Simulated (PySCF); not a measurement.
# CO2 (carbon dioxide) at TPSS/cc-pVTZ

What is the vertical singlet–triplet gap of CO2 (carbon dioxide) at TPSS/cc-pVTZ? The job is set up through a Python script.

Program for the calculation: PySCF 2.14.0.

6 further runs of the same task are left out: 6 set aside as unsound or not needed.

## (1) Starting point

CO2 has 3 atoms, charge 0, and is taken as a singlet. As SMILES, `O=C=O`. Geometry: relaxed at GFN2-xTB.

Bond lengths: O1–C2 1.144 Å, C2–O3 1.144 Å. Angles: O1–C2–O3 180.0°.

## (2) A single-point energy at TPSS/cc-pVTZ

Input file geometry.xyz:

```xyz
3

O      0.367370    -1.079490     0.087210
C      0.000170     0.000090     0.000100
O     -0.367540     1.079400    -0.087300
```

Input file run.py:

```python
from pyscf import gto, dft

molecule = gto.M(
    atom='geometry.xyz',
    spin=0,
    max_memory=1860,
    verbose=3,
    basis='cc-pvtz',
)

mf = dft.RKS(molecule, xc='tpss')
mf.grids.level = 5
mf.conv_tol = 1e-10
mf.kernel()
if not mf.converged:
    mf = mf.newton().run(mf.mo_coeff, mf.mo_occ)

energy = mf.e_tot
print('E(%s) = %.9f' % ('TPSS', energy))
```

Started as:

```
OMP_NUM_THREADS=1 python run.py
```

The program printed:

```text
converged SCF energy = -188.682526637348
E(TPSS) = -188.682526637
```

Wall time 17 s (1 thread of Arm Neoverse V1, shared host); peak memory 0.46 GiB.

## (3) The triplet, same level

Input file run.py:

```python
from pyscf import gto, dft

molecule = gto.M(
    atom='O 0.367370 -1.079490 0.087210; C 0.000170 0.000090 0.000100; O -0.367540 1.079400 -0.087300',
    charge=0,
    max_memory=1860,
    spin=2,
    verbose=3,
    basis='cc-pvtz',
)

myscf = dft.UKS(molecule)
myscf.xc = 'tpss'
myscf.conv_tol = 1e-10
myscf.grids.level = 5
myscf.kernel()
if not myscf.converged:
    myscf = myscf.newton().run(myscf.mo_coeff, myscf.mo_occ)

e_final = myscf.e_tot
print(f'total energy: {e_final:.8f} hartree')
```

Started as:

```
OMP_NUM_THREADS=1 python run.py
```

The program printed:

```text
WARN: HOMO -0.0209921486479448 >= LUMO -0.417804256447844

WARN: HOMO 0.0104261792828861 >= LUMO -0.231011048378681

WARN: HOMO -0.0110993192550115 >= LUMO -0.293226875351753

WARN: HOMO -0.0348945211564189 >= LUMO -0.297609407735637

WARN: HOMO -0.02880966580042 >= LUMO -0.288213519205724

WARN: HOMO -0.0308513144627991 >= LUMO -0.289829197664972

WARN: HOMO -0.0309332560725917 >= LUMO -0.289900638334537

WARN: HOMO -0.0309210579191497 >= LUMO -0.289883385139145

WARN: HOMO -0.0309739764123211 >= LUMO -0.289918377148831

WARN: HOMO -0.0309750169255398 >= LUMO -0.289919439392468

WARN: HOMO -0.0309755443933106 >= LUMO -0.289919914944047

WARN: HOMO -0.0309761342923984 >= LUMO -0.289920475046531

converged SCF energy = -188.381171384011  <S^2> = 2.0043182  2S+1 = 3.0028774
total energy: -188.38117138 hartree
```

It took 41 s on 1 thread of Arm Neoverse V1, shared host; peak memory 0.49 GiB.

## (4) Results

Level: TPSS/cc-pVTZ.

| quantity | value |
| --- | --- |
| singlet: total energy | -188.68253 Eh |
| singlet: dipole moment | 0.00 D |
| singlet: HOMO energy | -9.04 eV |
| singlet: LUMO energy | 0.38 eV |
| singlet: HOMO–LUMO gap | 9.42 eV |
| triplet: total energy | -188.38117 Eh |
| triplet: dipole moment | 0.01 D |
| triplet: HOMO energy (highest over α and β) | -0.84 eV |
| triplet: ⟨S²⟩ | 2.004 |
| vertical energy of the triplet above the singlet | 8.200 eV |

**Reading.** At this shape the triplet lies 8.20 eV (189 kcal/mol) above the singlet. Mulliken charges (singlet) run from -0.17 on O1 to +0.33 on C2; they depend strongly on the basis.
